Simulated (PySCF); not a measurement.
# UCCSDT/STO-6G run of BSiH4 (SMILES [BH][SiH3])

Aim: the vertical ionisation energy of BSiH4 at UCCSDT/STO-6G, from 2 runs. 

Program for the calculation: PySCF 2.14.0.

5 further runs of the same task are left out: 5 set aside as unsound or not needed.

## Step 1: The structure to begin with

The species is BSiH4 (6 atoms), meant as a doublet with charge 0. As SMILES, `[BH][SiH3]`. The shape is that of a GFN2-xTB optimisation.

Bond lengths: B1–Si2 1.908 Å, B1–H3 1.158 Å, Si2–H4 1.483 Å, Si2–H5 1.476 Å, Si2–H6 1.476 Å. Angles: B1–Si2–H4 119.8°, B1–Si2–H5 111.1°, B1–Si2–H6 111.7°, Si2–B1–H3 148.3°, H4–Si2–H5 103.5°, H4–Si2–H6 103.4°, H5–Si2–H6 106.3°.

## Step 2: The energy at UCCSDT/STO-6G

Contents of calc.py:

```python
# [BH][SiH3]
from pyscf import gto, cc

molecule = gto.M(
    atom=[
    ('B', (0.938510, -0.830080, 0.651420)),
    ('Si', (-0.268720, 0.378400, -0.198310)),
    ('H', (1.206890, -1.921260, 0.929580)),
    ('H', (-1.511470, -0.138420, -0.820190)),
    ('H', (0.392690, 1.102720, -1.300860)),
    ('H', (-0.757900, 1.408630, 0.738360)),
],
    spin=1,
    verbose=3,
    basis='sto-6g',
    charge=0,
    max_memory=1860,
)

calc0 = molecule.UHF()
calc0.conv_tol = 1e-10
calc0.kernel()
if not calc0.converged:
    calc0 = calc0.newton().run(calc0.mo_coeff, calc0.mo_occ)

mycc = cc.CCSDT(calc0, frozen=6)
mycc.kernel()
energy = mycc.e_tot
print('E(%s) = %.9f' % ('CCSDT', energy))
```

Started as:

```console
OMP_NUM_THREADS=1 python calc.py
```

The log of the run:

```text
converged SCF energy = -314.732154572194  <S^2> = 0.75666901  2S+1 = 2.0066579
_make_eris_incore_UCCSDT

WARN: A large `blksize_v_aaa` is being used, which may cause large memory consumption
      for storing contraction intermediates. If memory is sufficient, consider using
      `pyscf.cc.uccsdt_highm.UCCSDT` instead.

WARN: A large `blksize_v_aab` is being used, which may cause large memory consumption
      for storing contraction intermediates. If memory is sufficient, consider using
      `pyscf.cc.uccsdt_highm.UCCSDT` instead.

UCCSDT converged
E(UCCSDT) = -314.8250342386331   E_corr = -0.09287966643893457
E_corr(same-spin) = -0.00303997634570624
E_corr(oppo-spin) = -0.0898396900932283
E(CCSDT) = -314.825034239
```

Wall time 2.2 s (1 thread of Arm Neoverse V1, shared host); peak memory 0.12 GiB.

## Step 3: The singlet cation at the same level

Contents of input.py:

```python
from pyscf import gto, scf, cc

mol = gto.M(
    atom=[
    ('B', (0.938510, -0.830080, 0.651420)),
    ('Si', (-0.268720, 0.378400, -0.198310)),
    ('H', (1.206890, -1.921260, 0.929580)),
    ('H', (-1.511470, -0.138420, -0.820190)),
    ('H', (0.392690, 1.102720, -1.300860)),
    ('H', (-0.757900, 1.408630, 0.738360)),
],
    verbose=3,
    basis='sto-6g',
    charge=1,
    max_memory=1860,
)

myscf = scf.RHF(mol)
myscf.conv_tol = 1e-10
myscf.kernel()
if not myscf.converged:
    myscf = myscf.newton().run(myscf.mo_coeff, myscf.mo_occ)

mycc = cc.CCSDT(myscf, frozen=6)
mycc.kernel()
energy = mycc.e_tot
print('E = %.10f Eh' % energy)
```

Started as:

```console
OMP_NUM_THREADS=1 python input.py
```

The log of the run:

```text
converged SCF energy = -314.513683342925
_make_eris_incore_RCCSDT

WARN: A large `blksize` is being used, which may cause large memory consumption
      for storing contraction intermediates. If memory is sufficient, consider using
      `pyscf.cc.rccsdt_highm.RCCSDT` instead.

WARN: A large `blksize_oovv` is being used, which may cause large memory consumption
      for storing contraction intermediates. If memory is sufficient, consider using
      `pyscf.cc.rccsdt_highm.RCCSDT` instead.

WARN: A large `blksize_oooo` is being used, which may cause large memory consumption
      for storing contraction intermediates. If memory is sufficient, consider using
      `pyscf.cc.rccsdt_highm.RCCSDT` instead.

RCCSDT converged
E(RCCSDT) = -314.6208709549533   E_corr = -0.1071876120282769
E_corr(same-spin) = -0.00547825678494053
E_corr(oppo-spin) = -0.101709355243336
E = -314.6208709550 Eh
```

It took 1.2 s on 1 thread of Arm Neoverse V1, shared host; peak memory 0.11 GiB.

## Step 4: Summary of results

Level: UCCSDT/STO-6G, 6 core orbitals frozen.

| quantity | value |
| --- | --- |
| doublet BSiH4: total energy | -314.82503 Eh |
| doublet BSiH4: dipole moment (Hartree–Fock density) | 0.56 D |
| doublet BSiH4: HOMO energy (Hartree–Fock orbitals) (highest over α and β) | -7.13 eV |
| doublet BSiH4: LUMO energy (Hartree–Fock orbitals) (lowest over α and β) | 5.95 eV |
| doublet BSiH4: correlation energy (6 core orbitals frozen) | -92.9 mEh |
| doublet BSiH4: ⟨S²⟩ of the reference determinant | 0.757 |
| doublet BSiH4: T1 diagnostic | 0.008 |
| singlet cation: total energy | -314.62087 Eh |
| singlet cation: HOMO energy (Hartree–Fock orbitals) | -17.32 eV |
| singlet cation: LUMO energy (Hartree–Fock orbitals) | -4.58 eV |
| singlet cation: HOMO–LUMO gap (Hartree–Fock orbitals) | 12.74 eV |
| singlet cation: correlation energy (6 core orbitals frozen) | -107.2 mEh |
| singlet cation: T1 diagnostic | 0.020 |
| vertical ionisation energy (to the singlet cation) | 5.556 eV |

In words: The vertical ionisation energy comes to 5.56 eV (536 kJ/mol). Only the singlet of the ionised species was computed; a triplet could lie lower. In a minimal basis such a difference can be off by several eV, whatever the method. Mulliken charges (doublet BSiH4) of the mean-field density run from -0.18 on H4 to +0.59 on Si2. The T1 diagnostic (singlet cation) of 0.020 is above the customary mark for such species, so a single reference may not serve. Mulliken charges (singlet cation) of the mean-field density run from -0.07 on H6 to +0.63 on Si2; they depend strongly on the basis.
